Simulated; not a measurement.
Atom: nitrogen atom, N, charge 0, multiplicity 4.

Basis-set convergence of Hartree-Fock and MP2 correlation energies (hartree) with the program. Valence correlation only, unless marked. UHF or UKS for open shells. Spin-orbit coupling is left out. No relativistic terms.

```json
[
 {"basis": "def2-SVP", "functions": "14", "E(HF)": "-54.33653", "E(corr, MP2)": "-0.06959"},
 {"basis": "def2-TZVPP", "functions": "31", "E(HF)": "-54.40275", "E(corr, MP2)": "-0.09487"},
 {"basis": "def2-QZVPP", "functions": "57", "E(HF)": "-54.40439", "E(corr, MP2)": "-0.10335"}
]
```

Extrapolating the two largest sets (X = 3 and 4) as X^-3: E(corr) = (64·(-0.10335) - 27·(-0.09487))/37 = -0.1095 Eh, an estimate of the basis-set limit. The largest set recovers 94.4 % of it, the smallest 63.5 %.
